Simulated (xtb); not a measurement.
xtb input:

```bash
xtb mol.xyz --gfnff --opt tight --chrg 0 --uhf 0
```
mol.xyz:
```
10

S      0.00008847     0.23160742    -0.44340035
O     -0.00913114     1.47909038     0.36871709
C      1.35685821    -0.79445686     0.19502839
C     -1.34932659    -0.80911957     0.18682947
H      1.25281814    -0.88687215     1.27606774
H     -2.27826206    -0.29833962    -0.06004470
H      1.34325030    -1.77162955    -0.28833934
H      2.28168311    -0.27363282    -0.04622945
H     -1.32220226    -1.78607156    -0.29641485
H     -1.25084331    -0.90043755     1.26848240
```

**Question.** Predict the final energy.

**Answer.** -1.38308 Eh (GFN-FF).
